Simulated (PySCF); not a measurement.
Species: 1,1-difluoro-2-chlorocyclopropane, C₃H₃ClF₂.
Atom-mapped SMILES: `[F:1][C:2]1([F:3])[CH2:4][C@H:5]1[Cl:6]`

Geometry (PBE0-D3(BJ)/def2-SVP, Å), atoms numbered from 1 in this order:
```
atom  x, y, z in Å
F1     1.9020   -0.4646    0.1083
C2     0.6753   -0.0859    0.4772
F3     0.6633    0.2636    1.7599
C4    -0.5030   -0.7636   -0.1050
C5    -0.1519    0.6679   -0.4966
Cl6   -1.1511    1.9930    0.0443
H7    -0.3478   -1.5431   -0.8553
H8    -1.3629   -0.8924    0.5574
H9     0.2762    0.8252   -1.4903
```

NICS is the negative of the GIAO shielding at a point without a nucleus: at the ring centre (0) and 1 Å above and below it (1); zz is the component along the ring normal. Level: GIAO PBE0/pcSseg-1 (PySCF, non-relativistic, gas phase) on the PBE0-D3(BJ)/def2-SVP geometry, one conformer.

Ring bond lengths (Å), with Mayer bond orders in brackets: C2–C4 1.479 (0.97), C4–C5 1.525 (0.86), C5–C2 1.483 (0.90).

**Question.** What do the NICS probes read (ppm)?

**Answer.** 
| ring | type | NICS(0) | NICS(1), two faces | NICS(1)zz, two faces | rms pucker (Å) | centre to ring atoms, mean (Å) |
| --- | --- | --- | --- | --- | --- | --- |
| C2–C4–C5 | 3-membered carbocycle; formal bonds all single | -33.2 | -7.3 / -6.5 | -16.0 / -10.9 | 0.00 | 0.86 |

**Question.** What can be read from them?

**Answer.** 
- C2–C4–C5: mean NICS(1)zz -13.4 ppm, shielded. C2, C4, C5 have four or more neighbours, so the value isn't read as a sign of a π ring current. The two faces differ by 5.1 ppm, so no symmetry operation interchanges them. NICS(0) lies 26 ppm below the mean NICS(1).

**Question.** At the first NICS(1) probe listed for ring C2–C4–C5, 1 Å off the ring, how large is the induced field along the normal in 9.4 T applied along it?

**Answer.** NICSzz × B0 = -16.0 ppm × 9.4 T = -150 μT, against the applied field.

**Question.** What are the shieldings of the ring atoms and their hydrogens in the same run (means over atoms taken as equivalent)?

**Answer.** 
| atoms | environment | σ isotropic (ppm) | principal values of the symmetric part, first atom (ppm) |
| --- | --- | --- | --- |
| C2 | CF2 carbon | 73.5 | 49.3, 56.8, 114.5 |
| C4 | three-membered-ring carbon | 161.7 | 138.4, 153.3, 193.4 |
| C5 | sp3 C–Cl carbon | 146.1 | 114.7, 127.3, 196.2 |
| H7 | methylene hydrogen | 29.60 | 24.9, 26.3, 37.6 |
| H8 | methylene hydrogen | 30.04 | 25.3, 28.3, 36.6 |
| H9 | methine hydrogen | 28.20 | 21.2, 27.5, 35.8 |

Cost: the PBE0/pcSseg-1 NMR shielding run behind this (9 atoms in its input) took 9.9 s of wall time on one thread (processor not recorded).
